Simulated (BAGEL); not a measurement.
# NaF (SMILES [F][Na]): HF/cc-pVTZ (density fitting with qzvpp-jkfit)

Aim: the vertical ionisation energy of NaF at HF/cc-pVTZ (density fitting with qzvpp-jkfit), from 2 runs. 

Program for the calculation: BAGEL 1.2.2.

1 further run of the same task is left out (set aside as unsound or not needed).

## 1. Starting point

NaF: 2 atoms, total charge 0, spin state singlet. As SMILES, `[F][Na]`. The shape is that of a PBE0-D4/def2-TZVP optimisation.

Bond lengths: F1–Na2 1.922 Å.

## 2. A single-point energy at HF/cc-pVTZ (density fitting with qzvpp-jkfit)

calc.json reads:

```json
{ "bagel" : [

{
  "title" : "molecule",
  "basis" : "cc-pvtz.json",
  "df_basis" : "qzvpp-jkfit",
  "angstrom" : "true",
  "geometry" : [
    { "atom" : "F", "xyz" : [      -0.804100,       0.240100,      -0.422400 ] },
    { "atom" : "Na", "xyz" : [       0.833600,      -0.300300,       0.426500 ] }
  ]
},

{ "title" : "hf" },

{ "title" : "print", "file" : "orbitals.molden", "orbitals" : "true" }

]}
```

The basis set cc-pVTZ is read from a file made from the Basis Set Exchange's data (not shown).

The run is started by

```
$ BAGEL_NUM_THREADS=1 BAGEL calc.json > calc.out
```

Standard output:

```text
* using 1 threads per process

  ===============================================================
  ===============================================================

  *** Geometry ***

  { "atom" : "F", "xyz" : [     -1.519529,      0.453723,     -0.798220 ] },
  { "atom" : "Na", "xyz" : [      1.575276,     -0.567485,      0.805968 ] },

  Number of auxiliary basis functions:      189

  Since a DF basis is specified, we compute 2- and 3-index integrals:
    o Being stored without compression. Storage requirement is 0.006 GB

  Number of basis functions:       64
  Number of electrons      :       20

    * METHOD: MOLECULE                             0.04

  *** RHF ***

  === Nuclear Repulsion ===
    27.2549436056

      * DIIS with orbital gradients will be used.

  === RHF iteration (cc-pvtz.json) ===
      0       -261.12208822          0.03008215           0.01
      1       -261.19845159          0.02845057           0.01
      2       -261.36710036          0.00061984           0.01
      3       -261.36727925          0.00023202           0.01
      4       -261.36729462          0.00002947           0.01
      5       -261.36729504          0.00000574           0.01
      6       -261.36729506          0.00000184           0.01
      7       -261.36729507          0.00000043           0.01
      8       -261.36729507          0.00000010           0.01
      9       -261.36729507          0.00000002           0.01
     10       -261.36729507          0.00000000           0.01
    * SCF iteration converged.

    * Permanent dipole moment:
           (   -2.806898,     0.926206,    -1.454953) a.u.

    * METHOD: HF                                   0.11

    * METHOD: PRINT                                0.01

  ===============================================================
```

Run time: 0.32 s. Hardware: 1 thread of Arm Neoverse V2, shared host.

## 3. The doublet cation

hf.json reads:

```json
{ "bagel" : [

{
  "title" : "molecule",
  "basis" : "cc-pvtz.json",
  "df_basis" : "qzvpp-jkfit",
  "angstrom" : true,
  "geometry" : [
    { "atom" : "F", "xyz" : [      -0.804100,       0.240100,      -0.422400 ] },
    { "atom" : "Na", "xyz" : [       0.833600,      -0.300300,       0.426500 ] }
  ]
},

{ "title" : "uhf", "charge" : 1, "nopen" : 1 },

{ "title" : "print", "file" : "orbitals.molden", "orbitals" : true }

]}
```

The basis set cc-pVTZ is read from a file made from the Basis Set Exchange's data (not shown).

The run is started by

```
$ BAGEL_NUM_THREADS=1 BAGEL hf.json > hf.out
```

Standard output:

```text
* using 1 threads per process

  ===============================================================
  ===============================================================

  *** Geometry ***

  { "atom" : "F", "xyz" : [     -1.519529,      0.453723,     -0.798220 ] },
  { "atom" : "Na", "xyz" : [      1.575276,     -0.567485,      0.805968 ] },

  Number of auxiliary basis functions:      189

  Since a DF basis is specified, we compute 2- and 3-index integrals:
    o Being stored without compression. Storage requirement is 0.006 GB

  Number of basis functions:       64
  Number of electrons      :       20

    * METHOD: MOLECULE                             0.03

  *** Open-shell HF ***

  === Nuclear Repulsion ===
    27.2549436056

      * DIIS with orbital gradients will be used.

  === UHF iteration (cc-pvtz.json) ===
      0       -261.04505689          0.01804818           0.01
      1       -261.06739609          0.00547970           0.01
      2       -261.07028755          0.00250624           0.01
      3       -261.07079097          0.00033006           0.01
      4       -261.07083259          0.00005592           0.01
      5       -261.07083634          0.00000587           0.01
      6       -261.07083656          0.00000094           0.01
      7       -261.07083658          0.00000033           0.01
      8       -261.07083659          0.00000004           0.01
      9       -261.07083659          0.00000001           0.01
    * SCF iteration converged.

    * S^2 (UHF) is 0.7536

    * Permanent dipole moment:
           (   -1.290574,     0.425857,    -0.668967) a.u.

    * METHOD: UHF                                  0.17

    * METHOD: PRINT                                0.01

  ===============================================================
```

It took 0.36 s on 1 thread of Arm Neoverse V2, shared host.

## 4. Summary of results

At HF/cc-pVTZ (density fitting with qzvpp-jkfit):

| quantity | value |
| --- | --- |
| singlet NaF: total energy | -261.36730 Eh |
| singlet NaF: dipole moment | 8.37 D |
| singlet NaF: HOMO energy | -11.54 eV |
| singlet NaF: LUMO energy | -0.32 eV |
| singlet NaF: HOMO–LUMO gap | 11.22 eV |
| doublet cation: total energy | -261.07084 Eh |
| doublet cation: ⟨S²⟩ | 0.754 |
| vertical ionisation energy (to the doublet cation) | 8.067 eV |

In words: Removing an electron at fixed nuclei costs 8.07 eV (186 kcal/mol). The negative HOMO energy of the first species, 11.54 eV, lies 3.47 eV above that difference.
